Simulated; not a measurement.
Reaction: C2H6S (SMILES CSC) + H+ → C2H7S+ (SMILES C[SH+]C)
Each species at its own B3LYP-D3(BJ)/def2-TZVP minimum.

Wanted: proton affinity (enthalpy at 298 K, B3LYP-D3(BJ) rigid-rotor harmonic-oscillator terms), positive where energy is released, in kcal/mol. UHF or UKS for unpaired electrons; spin-orbit terms are left out. CBS(X,Y): correlation extrapolated as X^-3, Hartree-Fock from the larger set. A bracket is a step between two methods taken in the basis named. Functionals run without relativity, which enters their misses. '+ core + X2C': CCSD(T) terms for core correlation (cc-pwCVTZ, 1s frozen past Ne) and scalar relativity (cc-pVTZ-DK).

CCSD(T)/CBS(cc-pV(T+d)Z,cc-pV(Q+d)Z) + [CCSDT(Q) - CCSD(T)]/cc-pV(D+d)Z + core + X2C gives 198.5 kcal/mol.

How far off this value is PBE/def2-TZVPD, in which direction, and which of these levels come nearer: wB97M-V/def2-TZVPD, CCSD(T)/CBS(cc-pV(T+d)Z,cc-pV(Q+d)Z) + core + X2C?

PBE gives 199.1 kcal/mol, 0.6 kcal/mol above it. Differences of the others: wB97M-V/def2-TZVPD -2.1; CCSD(T)/CBS(cc-pV(T+d)Z,cc-pV(Q+d)Z) + core + X2C 0.0 kcal/mol. Nearer than PBE: CCSD(T)/CBS(cc-pV(T+d)Z,cc-pV(Q+d)Z) + core + X2C.
